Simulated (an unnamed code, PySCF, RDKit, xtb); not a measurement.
# Si2H4O: from the formula to a structure, part 2 of 2

Task: start from the formula Si2H4O, draw up candidate structures, narrow them down in stages, and characterise the one that lies lowest at 298.15 K.

xtb, the unnamed code and PySCF; isolated molecules. Earlier steps stand in the parts before.

## 11. c592a at CCSD(T)/def2-TZVP

Contents of input.yaml:

```yaml
crystal:
  periodic: [false, false, false]
  atoms:
    - {symbol: O, position_ang: [0.634463, 0.350802, 3.508337]}
    - {symbol: Si, position_ang: [-0.887674, 0.664436, 2.868294]}
    - {symbol: Si, position_ang: [-0.017576, 1.037227, 0.637515]}
    - {symbol: H, position_ang: [0.623673, 0.150992, 4.452346]}
    - {symbol: H, position_ang: [-1.092810, 1.380337, -0.348564]}
    - {symbol: H, position_ang: [0.684724, -0.193929, 0.145632]}
    - {symbol: H, position_ang: [0.974499, 2.162538, 0.650624]}
basis:
  gaussian: {orbitals: def2-TZVP}
correlation: {method: ccsd_t, frozen_orbitals: {H: 0, Si: 5, O: 1}}
```

Command:

```bash
$ dft run input.yaml --threads 1 --pin off --max-ram 2610MiB --events-out events.jsonl --progress --plain --runs-dir runs
```

What it wrote (excerpt; [...] marks lines left out):

```text
Warning: RAYON_NUM_THREADS=1 ignored (pool sized by the plan → 1); use --threads N
Functional definition: HF
  name "HF"
[...]
842 factors; integrals over basis functions are off by at most 1.5e-3 eV
[...]
mean field -17826.02936958 eV, -655.0944964153 hartree, gradient 1.8e-6 eV, S^2 0.000000; 0 other end points of the search recorded, 0 dependent functions left out; unrestricted orbitals would lower it
11 core orbitals not correlated: weight in the atoms' cores, before any rotation towards them, 1.000 or more for the frozen orbitals, at most 0.000 for the correlated occupied ones
reference -17826.02936958 eV, -655.0944964153 hartree; 9, 9 occupied and 109, 109 virtual orbitals, 842 factors
second order -12.40265692 eV of doubles, -0.00000000 eV of singles
cycle   1  -13.00584526 eV  change   -6.0e-1 eV  update   1.0e-1
[...]
cycle  10  -13.54798090 eV  change    1.7e-5 eV  update   1.3e-5
perturbative correction -0.50731604 eV, -0.0186435208 hartree
Total energy: -17840.08466652 eV, -655.6110190510 hartree
```

Wall time 14 s (1 thread of Arm Neoverse V1, shared host); peak memory 0.59 GiB.

For c958, c592a the log finds that unrestricted Hartree-Fock orbitals lie lower, a sign to watch the closed-shell reference there.

## 12. Free energies and the winner

Energies in kcal/mol from c958; G adds the thermal terms to the CCSD(T)/def2-TZVP energy. The columns left of the relaxed level are at the tight-binding geometries.

```csv
label,SMILES,spin,GFN2-xTB,HF/STO-3G,r2SCAN-D4/def2-SVP,PBE0-D3(BJ)/def2-SVP,HF/def2-TZVP,MP2/def2-TZVP,CCSD(T)/def2-TZVP,G,share at equilibrium,T1
c958,[SiH]O[SiH3],singlet,0.0,0.0,0.0,0.0,0.0,0.0,0.0,0.0,100.0 %,0.015
c472a,O=[SiH][SiH3],singlet,4.2,32.2,17.2,21.1,33.1,20.3,22.8,21.9,< 0.1 %,0.021
c592a,O[Si][SiH3],singlet,40.2,15.7,20.8,17.6,31.1,27.0,25.2,26.1,< 0.1 %,0.017
```

Lowest found: c958, `[SiH]O[SiH3]`, a singlet of point group Cs. Bond lengths: O1–Si2 1.667 Å, O1–Si3 1.673 Å, Si3–H4 1.494 Å, Si3–H5 1.490 Å, Si3–H6 1.490 Å, Si2–H7 1.557 Å. Angles: Si2–O1–Si3 143.3°, O1–Si2–H7 97.6°, O1–Si3–H4 109.8°, O1–Si3–H5 108.7°, O1–Si3–H6 108.7°, H4–Si3–H5 110.0°, H4–Si3–H6 110.0°, H5–Si3–H6 109.6°.

```xyz
7

O     0.6827   -0.0858   -0.6872
Si    1.3122   -1.5822   -1.0653
Si   -0.3885    0.7015    0.3292
H    -1.0338   -0.2845    1.2481
H    -1.4249    1.3785   -0.5006
H     0.3618    1.7184    1.1192
H     0.5179   -2.4104   -0.0129
```

## 13. Density, orbitals and dipole (PBE0/def2-TZVPD)

Contents of input.yaml:

```yaml
basis:
  gaussian: {orbitals: def2-TZVPD}
crystal:
  periodic: [false, false, false]
  atoms:
    - {symbol: O, position_ang: [0.682672, -0.085816, -0.687203]}
    - {symbol: Si, position_ang: [1.312165, -1.582224, -1.065281]}
    - {symbol: Si, position_ang: [-0.388462, 0.701529, 0.329230]}
    - {symbol: H, position_ang: [-1.033762, -0.284489, 1.248060]}
    - {symbol: H, position_ang: [-1.424862, 1.378508, -0.500558]}
    - {symbol: H, position_ang: [0.361794, 1.718405, 1.119225]}
    - {symbol: H, position_ang: [0.517893, -2.410434, -0.012892]}
hamiltonian: {xc: pbe0}
output: {forces: true, orbitals: {seedname: orbitals}}
```

Command:

```bash
$ dft run input.yaml --threads 1 --pin off --max-ram 2610MiB --events-out events.jsonl --progress --plain --runs-dir runs
```

What it wrote (excerpt; [...] marks lines left out):

```text
Warning: RAYON_NUM_THREADS=1 ignored (pool sized by the plan → 1); use --threads N
[... 2 set-up lines as earlier in the session ...]
[...]
980 factors; their error is unknown
[...]
mean field -17860.24704591 eV, -656.3519728270 hartree, gradient 4.8e-5 eV, S^2 0.000000; 0 other end points of the search recorded, 0 dependent functions left out
[...]
reference -17860.24707843 eV, -656.3519740220 hartree; 20, 20 occupied and 142, 142 virtual orbitals, 980 factors
Total energy: -17860.24707843 eV, -656.3519740220 hartree
Atom 0 at     0.682672    -0.085816    -0.687203 Å, force    -0.148995    -0.209697     0.209523 eV/Å
Atom 1 at     1.312165    -1.582224    -1.065281 Å, force    -0.331086     0.504032     0.258682 eV/Å
Atom 2 at    -0.388462     0.701529     0.329230 Å, force     0.283062    -0.280306    -0.253303 eV/Å
Atom 3 at    -1.033762    -0.284489     1.248060 Å, force     0.073184     0.093051    -0.100416 eV/Å
Atom 4 at    -1.424862     1.378508    -0.500558 Å, force     0.105885    -0.071074     0.053369 eV/Å
Atom 5 at     0.361794     1.718405     1.119225 Å, force    -0.045524    -0.099905    -0.084239 eV/Å
Atom 6 at     0.517893    -2.410434    -0.012892 Å, force     0.063474     0.063899    -0.083615 eV/Å
Dipole moment:    -0.118215     0.040426     0.122014 e Å
```

Run time: 5.4 s. Hardware: 1 thread of Arm Neoverse V1, shared host.

## 14. Frequencies after a tight-binding relaxation (GFN2-xTB)

Contents of start.xyz:

```xyz
7
c958
O      0.682672    -0.085816    -0.687203
Si     1.312165    -1.582224    -1.065281
Si    -0.388462     0.701529     0.329230
H     -1.033762    -0.284489     1.248060
H     -1.424862     1.378508    -0.500558
H      0.361794     1.718405     1.119225
H      0.517893    -2.410434    -0.012892
```

Command:

```bash
$ xtb start.xyz --gfn 2 --ohess tight
```

What it wrote (excerpt; [...] marks lines left out):

```text
* xtb version 6.7.1
[...]
          :  # basis functions                  28          :
[...]
          :  # electrons                        18          :
[...]
          :  Hamiltonian                  GFN2-xTB          :
[...]
          :  net charge                          0          :
          :  unpaired electrons                  0          :
[...]
   *** convergence criteria satisfied after 14 iterations ***
[...]
   *** GEOMETRY OPTIMIZATION CONVERGED AFTER 10 ITERATIONS ***
[...]
   *** convergence criteria satisfied after 3 iterations ***
[...]
         ::                     SUMMARY                     ::
         :::::::::::::::::::::::::::::::::::::::::::::::::::::
         :: total energy              -9.615485903657 Eh    ::
         :: gradient norm              0.000187589350 Eh/a0 ::
         :: HOMO-LUMO gap              2.595476071212 eV    ::
         ::.................................................::
         :: SCC energy                -9.678210188363 Eh    ::
         :: -> isotropic ES            0.037449723498 Eh    ::
         :: -> anisotropic ES         -0.003351264506 Eh    ::
         :: -> anisotropic XC         -0.006852947100 Eh    ::
         :: -> dispersion             -0.004286770356 Eh    ::
         :: repulsion energy           0.062724284706 Eh    ::
         :: add. restraining           0.000000000000 Eh    ::
         :: total charge              -0.000000000000 e     ::
         :::::::::::::::::::::::::::::::::::::::::::::::::::::
[...]
         9        2.0000           -0.3278487              -8.9212 (HOMO)
        10                         -0.2324667              -6.3257 (LUMO)
[...]
     #   Z          covCN         q      C6AA      α(0)
     1   8          1.540    -0.455    22.032     6.332
     2  14          1.732     0.394   184.837    28.897
     3  14          3.579     0.514    98.095    19.043
     4   1          0.918    -0.114     6.086     3.859
     5   1          0.919    -0.113     6.058     3.849
     6   1          0.919    -0.113     6.058     3.849
     7   1          0.909    -0.111     5.979     3.825
[...]
          | TOTAL ENERGY               -9.615485903657 Eh   |
          | TOTAL ENTHALPY             -9.574308719101 Eh   |
          | TOTAL FREE ENERGY          -9.610035640874 Eh   |
          | GRADIENT NORM               0.000187759336 Eh/α |
[...]
```

## 15. Electronic excitations (TD-CAM-B3LYP/def2-SVPD)

An in-house driver calls PySCF's response routines at TD-CAM-B3LYP/def2-SVPD; it has no typed input.

What it wrote:

```text
coarse grid: 6816 points
cycle   1  E = -656.1857568064  dE = -4.632e-02  |g| = 7.140e-01  |ddm| = 2.625e+00
cycle   2  E = -656.0210870337  dE =  1.647e-01  |g| = 1.171e+00  |ddm| = 1.553e+00
cycle   3  E = -656.2860461890  dE = -2.650e-01  |g| = 4.727e-02  |ddm| = 9.169e-01
cycle   4  E = -656.2866849645  dE = -6.388e-04  |g| = 1.137e-02  |ddm| = 1.341e-01
cycle   5  E = -656.2867261812  dE = -4.122e-05  |g| = 1.424e-03  |ddm| = 2.545e-02
cycle   6  E = -656.2867272526  dE = -1.071e-06  |g| = 4.579e-04  |ddm| = 6.226e-03
final grid: 56552 points
cycle   7  E = -656.3774308791  dE = -2.992e-06  |g| = 5.813e-04  |ddm| = 1.252e-02
cycle   8  E = -656.3774308768  dE =  2.257e-09  |g| = 6.622e-04  |ddm| = 1.845e-03
cycle   9  E = -656.3774309541  dE = -7.727e-08  |g| = 1.168e-04  |ddm| = 5.284e-04
cycle  10  E = -656.3774309573  dE = -3.242e-09  |g| = 1.970e-05  |ddm| = 2.150e-04
cycle  11  E = -656.3774309575  dE = -1.736e-10  |g| = 4.127e-06  |ddm| = 6.339e-05
converged SCF energy = -656.3774309575

Static polarisability (au): isotropic 61.608, principal 54.353 59.735 70.736

Singlet excitations
state   eV       nm        f      main configurations
  1   2.9926    414.3   0.01828   H->L 0.98
  2   5.4269    228.5   0.04819   H->L+1 0.89
  3   6.1605    201.3   0.01442   H-1->L 0.85, H-3->L 0.11
  4   6.4335    192.7   0.13902   H->L+3 0.53, H->L+2 0.41
  5   6.8618    180.7   0.09810   H-2->L 0.91
  6   7.2503    171.0   0.00537   H->L+2 0.53, H->L+3 0.31
  7   7.3021    169.8   0.01704   H->L+4 0.90
  8   7.5372    164.5   0.23720   H->L+5 0.61, H->L+6 0.27

Triplet excitations (Tamm-Dancoff, eV): 1.7324 4.5333 5.6008
```

The roots found:

```csv
excited state,energy (eV),strength
1,2.993,0.0183
2,5.427,0.0482
3,6.160,0.0144
4,6.434,0.1390
5,6.862,0.0981
6,7.250,0.0054
7,7.302,0.0170
8,7.537,0.2372
```

## 16. NMR shieldings (GIAO PBE0/pcSseg-1)

An in-house driver calls PySCF's response routines at GIAO PBE0/pcSseg-1; it has no typed input.

What it wrote:

```text
coarse grid: 6816 points
cycle   1  E = -656.1370220180  dE =  2.706e-02  |g| = 7.421e-01  |ddm| = 2.394e+00
cycle   2  E = -655.7595016180  dE =  3.775e-01  |g| = 1.531e+00  |ddm| = 1.405e+00
cycle   3  E = -656.2349509370  dE = -4.754e-01  |g| = 9.080e-02  |ddm| = 1.086e+00
cycle   4  E = -656.2369882227  dE = -2.037e-03  |g| = 2.655e-02  |ddm| = 1.366e-01
cycle   5  E = -656.2371576831  dE = -1.695e-04  |g| = 2.815e-03  |ddm| = 3.392e-02
cycle   6  E = -656.2371593969  dE = -1.714e-06  |g| = 6.581e-04  |ddm| = 4.070e-03
final grid: 56552 points
cycle   7  E = -656.2633923838  dE = -1.247e-06  |g| = 6.402e-03  |ddm| = 7.491e-03
cycle   8  E = -656.2633768903  dE =  1.549e-05  |g| = 1.119e-02  |ddm| = 9.430e-03
cycle   9  E = -656.2633989916  dE = -2.210e-05  |g| = 4.891e-04  |ddm| = 6.538e-03
cycle  10  E = -656.2633990423  dE = -5.066e-08  |g| = 4.172e-05  |ddm| = 6.203e-04
cycle  11  E = -656.2633990428  dE = -5.002e-10  |g| = 8.433e-06  |ddm| = 9.408e-05
converged SCF energy = -656.2633990428

GIAO shielding tensors (ppm)
atom      isotropic    diamagn.    paramagn.     s11        s22        s33       span
  0 O       67.547     397.378    -329.831   -129.191    -69.542    401.373    530.564
  1 Si     -85.080     875.216    -960.295   -837.575    226.041    356.295   1193.870
  2 Si     374.039     877.965    -503.925    307.629    355.140    459.349    151.720
  3 H       26.097      29.060      -2.963     24.109     24.265     29.916      5.807
  4 H       25.853      28.389      -2.536     23.150     24.652     29.756      6.605
  5 H       25.853      28.353      -2.500     23.150     24.652     29.757      6.607
  6 H       21.909      29.145      -7.236     17.061     20.841     27.825     10.764
```

Isotropic shieldings, averaged over atoms that the bond graph makes equivalent (absolute, not shifts):

```csv
atoms,shielding (ppm)
O1,67.5
Si2,-85.1
Si3,374.0
"H4, H5, H6",25.93
H7,21.91
```

## 17. The cation at the same geometry (PBE0/def2-TZVPD)

Changes to input.yaml since step 13:

```diff
@@ -1,3 +1 @@
-basis:
-  gaussian: {orbitals: def2-TZVPD}
 crystal:
@@ -12,3 +10,6 @@
     - {symbol: H, position_ang: [0.517893, -2.410434, -0.012892]}
+basis:
+  gaussian: {orbitals: def2-TZVPD}
 hamiltonian: {xc: pbe0}
-output: {forces: true, orbitals: {seedname: orbitals}}
+total_charge: 1
+magnetization: {spin_polarized: true, initial_magnetization: 1}
```

Command:

```bash
$ dft run input.yaml --threads 1 --pin off --max-ram 2610MiB --events-out events.jsonl --progress --plain --runs-dir runs
```

What it wrote:

```text
Warning: RAYON_NUM_THREADS=1 ignored (pool sized by the plan → 1); use --threads N
[... 2 set-up lines as earlier in the session ...]
  parameter a = 0.25
  parameter kappa = 0.804
  parameter beta = 0.06672455060314922
  exchange = (1 - a)*pbe_x(kappa = kappa, mu = beta*pi^2/3) + a*exact_x
  correlation = pbe_c(beta = beta)
980 factors; their error is unknown
mean field evaluation 1: about -17836.2505 eV, gradient 6.5e1 eV
mean field evaluation 2: about -17691.1318 eV, gradient 1.5e2 eV
mean field evaluation 4: about -17851.3027 eV, gradient 4.3e0 eV
mean field evaluation 8: about -17851.3729 eV, gradient 1.5e-1 eV
mean field evaluation 16: about -17851.3879 eV, gradient 2.5e-4 eV
mean field -17851.38787166 eV, -656.0264041781 hartree, gradient 3.0e-5 eV, S^2 0.760018; 0 other end points of the search recorded, 0 dependent functions left out
reference -17851.38790620 eV, -656.0264054474 hartree; 20, 19 occupied and 142, 143 virtual orbitals, 980 factors
Total energy: -17851.38790620 eV, -656.0264054474 hartree
```

Run time: 8.4 s. Hardware: 1 thread of Arm Neoverse V1, shared host.

Difference from the parent: 8.86 eV.

## 18. The anion at the same geometry (PBE0/def2-TZVPD)

Changes to input.yaml since step 17:

```diff
@@ -11,5 +11,11 @@
 basis:
-  gaussian: {orbitals: def2-TZVPD}
-hamiltonian: {xc: pbe0}
-total_charge: 1
-magnetization: {spin_polarized: true, initial_magnetization: 1}
+  gaussian:
+    orbitals: def2-TZVPD
+hamiltonian:
+  xc: {name: PBE0}
+total_charge: -1
+magnetization:
+  spin_polarized: true
+  initial_magnetization: 1
+scf:
+  lower_state_search: "off"
```

Command:

```bash
$ dft run input.yaml --threads 1 --pin off --max-ram 2610MiB --events-out events.jsonl --progress --plain --runs-dir runs
```

What it wrote (excerpt; [...] marks lines left out):

```text
Warning: RAYON_NUM_THREADS=1 ignored (pool sized by the plan → 1); use --threads N
[... 2 set-up lines as earlier in the session ...]
[...]
980 factors; their error is unknown
[...]
mean field -17860.76499908 eV, -656.3710072550 hartree, gradient 1.8e-6 eV, S^2 0.759645; 0 other end points of the search recorded, 0 dependent functions left out
reference -17860.76503730 eV, -656.3710086595 hartree; 21, 20 occupied and 141, 142 virtual orbitals, 980 factors
Total energy: -17860.76503730 eV, -656.3710086595 hartree
Checks for a lower state left out: stability, starts, cluster_reference, orbital_swaps, neighbouring_geometries, increment
```

Wall time 6 s (1 thread of Arm Neoverse V1, shared host).

Parent less the species with the added electron: 0.52 eV.

## 19. The triplet at the same geometry (PBE0/def2-TZVPD)

Contents of input.yaml:

```yaml
crystal:
  periodic: [false, false, false]
  atoms:
    - symbol: O
      position_ang: [0.682672, -0.085816, -0.687203]
    - symbol: Si
      position_ang: [1.312165, -1.582224, -1.065281]
    - symbol: Si
      position_ang: [-0.388462, 0.701529, 0.329230]
    - symbol: H
      position_ang: [-1.033762, -0.284489, 1.248060]
    - symbol: H
      position_ang: [-1.424862, 1.378508, -0.500558]
    - symbol: H
      position_ang: [0.361794, 1.718405, 1.119225]
    - symbol: H
      position_ang: [0.517893, -2.410434, -0.012892]
basis:
  gaussian: {orbitals: def2-TZVPD}
magnetization: {spin_polarized: true, initial_magnetization: 2}
hamiltonian: {xc: {name: PBE0}}
```

Command:

```bash
$ dft run input.yaml --threads 1 --pin off --max-ram 2610MiB --events-out events.jsonl --progress --plain --runs-dir runs
```

What it wrote (excerpt; [...] marks lines left out):

```text
Warning: RAYON_NUM_THREADS=1 ignored (pool sized by the plan → 1); use --threads N
[... 7 set-up lines as earlier in the session ...]
980 factors; their error is unknown
mean field evaluation 1: about -17853.4348 eV, gradient 3.9e1 eV
mean field evaluation 2: about -17824.4230 eV, gradient 8.9e1 eV
mean field evaluation 4: about -17858.5058 eV, gradient 1.9e0 eV
mean field evaluation 8: about -17858.5245 eV, gradient 6.4e-2 eV
mean field evaluation 16: about -17858.5399 eV, gradient 8.6e-5 eV
mean field -17858.53992135 eV, -656.2892371565 hartree, gradient 1.6e-5 eV, S^2 2.004248; 0 other end points of the search recorded, 0 dependent functions left out
reference -17858.53995570 eV, -656.2892384189 hartree; 21, 19 occupied and 141, 143 virtual orbitals, 980 factors
Total energy: -17858.53995570 eV, -656.2892384189 hartree
```

It took 8.4 s on 1 thread of Arm Neoverse V1, shared host.

It lies 1.71 eV above the singlet.

## 20. Stability of the closed-shell solution (PBE0/def2-SVP)

Contents of run.py:

```python
# [SiH]O[SiH3]
from pyscf import gto, dft

mol = gto.M(
    atom=[
    ('O', (0.682672, -0.085816, -0.687203)),
    ('Si', (1.312165, -1.582224, -1.065281)),
    ('Si', (-0.388462, 0.701529, 0.329230)),
    ('H', (-1.033762, -0.284489, 1.248060)),
    ('H', (-1.424862, 1.378508, -0.500558)),
    ('H', (0.361794, 1.718405, 1.119225)),
    ('H', (0.517893, -2.410434, -0.012892)),
],
    spin=0,
    charge=0,
    max_memory=1860,
    verbose=3,
    basis='def2-svp',
)

mf = dft.RKS(mol)
mf.xc = 'pbe0'
mf = mf.density_fit(auxbasis='def2-universal-jkfit')
mf.grids.level = 3
mf.max_cycle = 100
mf.kernel()
if not mf.converged:
    mf = mf.newton().run(mf.mo_coeff, mf.mo_occ)

e_tot = mf.e_tot
print(f'total energy: {e_tot:.8f} hartree')
mo_i, mo_e, stable_i, stable_e = mf.stability(internal=True, external=True, return_status=True)
print('stable: internal', stable_i, 'external', stable_e)
```

Command:

```bash
$ OMP_NUM_THREADS=1 python run.py
```

What it wrote:

```text
converged SCF energy = -656.048068051594
total energy: -656.04806805 hartree
<class 'pyscf.df.df_jk.DFRKS'> wavefunction is stable in the internal stability analysis
<class 'pyscf.df.df_jk.DFRKS'> wavefunction is stable in the real -> complex stability analysis
<class 'pyscf.df.df_jk.DFRKS'> wavefunction is stable in the RHF/RKS -> UHF/UKS stability analysis
stable: internal True external True
```

## 21. Outcome

What follows sums up all 2 parts.

| quantity | value |
| --- | --- |
| lowest structure found | [SiH]O[SiH3], singlet, Cs |
| next finalist | O=[SiH][SiH3], singlet, 21.9 kcal/mol higher in G |
| share at equilibrium, among the finalists | 100.0 % |
| funnel | 28 starts, 15 minima at GFN2-xTB, 8 screening runs, 3 relaxed, 3 ranked |
| harmonic wavenumbers, lowest and highest (PBE0-D3(BJ)/def2-SVP) | 89 and 2258 cm⁻¹ |
| rotational constants, same geometry | 1.402, 0.1063, 0.1024 cm⁻¹ |
| dipole moment (PBE0/def2-TZVPD) | 0.84 D |
| HOMO energy (PBE0/def2-TZVPD) | -6.62 eV |
| LUMO energy (PBE0/def2-TZVPD) | -2.30 eV |
| HOMO–LUMO gap (PBE0/def2-TZVPD) | 4.32 eV |
| lowest excitation (TD-CAM-B3LYP/def2-SVPD) | 2.99 eV (f = 0.018) |
| strongest of the states computed, same level | 7.54 eV (f = 0.237) |
| lowest triplet excitation, same level, Tamm-Dancoff | 1.73 eV |
| vertical ionisation energy | 8.86 eV |
| vertical electron affinity | 0.52 eV |
| vertical triplet less singlet | +1.71 eV |

**Reading.** The lowest structure found is `[SiH]O[SiH3]`. The margin of 21.9 kcal/mol over the next finalist is beyond the usual error of the last level; it says nothing of structures that weren't ranked. GFN2-xTB, HF/STO-3G, r2SCAN-D4/def2-SVP, PBE0-D3(BJ)/def2-SVP, HF/def2-TZVP and MP2/def2-TZVP already put its bonding pattern lowest among the structures in one piece. A large T1 diagnostic among the finalists warns that one reference determinant may not suffice. It concerns: the finalist O=[SiH][SiH3] (singlet). Lowest found is not proven lowest: the search is finite, and each finalist counts with one conformer. Patterns outside the rules of the enumeration were met only by chance. The lowest isomer need not be the one that is made and kept in a bottle, which depends on barriers.
